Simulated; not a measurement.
fcc Pd, treated with PBE (plane waves, PAW).

Settings: plane-wave cutoff 500 eV, 24×24×1 k mesh (along the axes of the cell as run), Fermi–Dirac smearing 0.1 eV, scalar-relativistic PAW data made under PBE.

Task: What does this level give for the surface energy of the (111) face and work function of the (111) face?

Result: 
* **surface energy of the (111) face**: 1.36 J/m²
* **work function of the (111) face**: 5.22 eV

The slab of 6 atoms is relaxed and unreconstructed.

Static lattice: no zero-point or thermal effects.

The result took very roughly 4 core-minutes.
